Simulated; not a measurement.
in.yaml

```yaml
crystal:
  periodic: [false, false, false]
  atoms:
    - {symbol: C, position_ang: [0.000000, -0.012354, 2.913288]}
    - {symbol: O, position_ang: [0.000000, 0.034705, 1.788286]}
    - {symbol: Ge, position_ang: [0.000000, -0.027169, -0.866924]}
    - {symbol: H, position_ang: [0.000000, 1.554329, -0.623801]}
basis:
  gaussian: {orbitals: STO-3G, fitting: {mean_field: def2-universal-jkfit}}
total_charge: 1
magnetization: {spin_polarized: false, initial_magnetization: 2}
correlation: {method: bccd_t, electrons: valence}
```

```sh
$ dft run in.yaml --threads 1 --pin off --events-out ev --progress --plain --max-ram 2393MiB
```

Output:

```
436 factors; integrals over basis functions are off by at most 1.6e-2 eV
mean field evaluation 1: about -58851.8857 eV, gradient 2.3e1 eV
mean field evaluation 2: about -58848.4139 eV, gradient 3.7e1 eV
mean field evaluation 4: about -58864.5341 eV, gradient 3.8e0 eV
mean field evaluation 8: about -58864.7135 eV, gradient 1.6e-3 eV
mean field evaluation 16: about -58860.7794 eV, gradient 5.3e0 eV
mean field evaluation 32: about -58861.1359 eV, gradient 5.0e-2 eV
mean field evaluation 64: about -58860.9042 eV, gradient 6.2e0 eV
mean field evaluation 96: about -58864.0561 eV, gradient 1.2e-2 eV
mean field evaluation 128: about -58857.3215 eV, gradient 1.1e1 eV
mean field evaluation 160: about -58858.8564 eV, gradient 1.7e0 eV
mean field evaluation 192: about -58857.7370 eV, gradient 9.2e-2 eV
mean field evaluation 224: about -58857.3117 eV, gradient 4.0e-1 eV
mean field evaluation 256: about -58857.0179 eV, gradient 7.8e-2 eV
mean field evaluation 288: about -58852.6207 eV, gradient 4.4e0 eV
mean field evaluation 320: about -58850.8460 eV, gradient 2.7e1 eV
mean field evaluation 352: about -58861.0690 eV, gradient 1.1e0 eV
mean field -58864.71349369 eV, -2163.2383209573 hartree, gradient 2.1e-6 eV, S^2 2.000000; 8 other end points of the search recorded, 0 dependent functions left out
mean field evaluation 384: about -58858.4941 eV, gradient 4.4e-1 eV
determinant -58864.71349369 eV, -2163.2383209573 hartree, with singles and doubles -58868.89287944 eV, -2163.3919105507 hartree
determinant -58864.05607751 eV, -2163.2141613581 hartree, with singles and doubles -58868.26017114 eV, -2163.3686589494 hartree
determinant -58861.13599134 eV, -2163.1068501709 hartree, with singles and doubles -58865.12151090 eV, -2163.2533153132 hartree
11 core orbitals not correlated: weight in the atoms' cores, before any rotation towards them, 1.000 or more for the frozen orbitals, at most 0.000 for the correlated occupied ones
reference -58864.71349369 eV, -2163.2383209573 hartree; 13, 11 occupied and 5, 7 virtual orbitals, 436 factors
second order -3.75152777 eV of doubles, -0.01671025 eV of singles
cycle   1  -4.15483008 eV  change    2.5e-2 eV  update   2.6e-2
cycle   2  -4.13111207 eV  change    2.4e-2 eV  update   9.4e-3
cycle   3  -4.13743111 eV  change   -6.3e-3 eV  update   2.4e-3
cycle   4  -4.13455249 eV  change    2.9e-3 eV  update   1.3e-3
cycle   5  -4.13468816 eV  change   -1.4e-4 eV  update   3.8e-4
cycle   6  -4.13482917 eV  change   -1.4e-4 eV  update   1.4e-4
cycle   7  -4.13491043 eV  change   -8.1e-5 eV  update   5.2e-5
cycle   8  -4.13495298 eV  change   -4.3e-5 eV  update   1.8e-5
cycle   9  -4.13496662 eV  change   -1.4e-5 eV  update   9.6e-6
perturbative correction -0.26131906 eV, -0.0096032982 hartree
Total energy: -58869.10977937 eV, -2163.3998814760 hartree
```

Ran on 1 thread of Arm Neoverse N1, shared host: 6 s wall, 0.19 GiB peak host memory.
